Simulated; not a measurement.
The gradient vanishes at this geometry of ClF3 (point group Cs).

```xyz
4

Cl     0.2069     0.0000     0.7421
F      1.5541     0.0000    -0.1632
F     -0.8805     1.1618    -0.2894
F     -0.8805    -1.1618    -0.2894
```
Charge 0, spin multiplicity 1.

Problem. A frequency calculation with PBE/def2-TZVP, restricted as run follows. What does it show?

Solution. Saddle of order 2, 326i, 207i cm⁻¹. Harmonic wavenumbers (cm⁻¹): 326i, 207i, 234, 375, 510, 725. The lowest imaginary mode moves mainly F2, F3, F4, Cl1. Stepping along it and relaxing lowers the energy by 63.3 kcal/mol: the bonds are kept, in a shape that is T-shaped (that point against this one: Cl–F 1.64/1.74 against 1.62/1.90 Å; sorted bond angles differing by up to 78°), and the point group is then C2v (minimum).
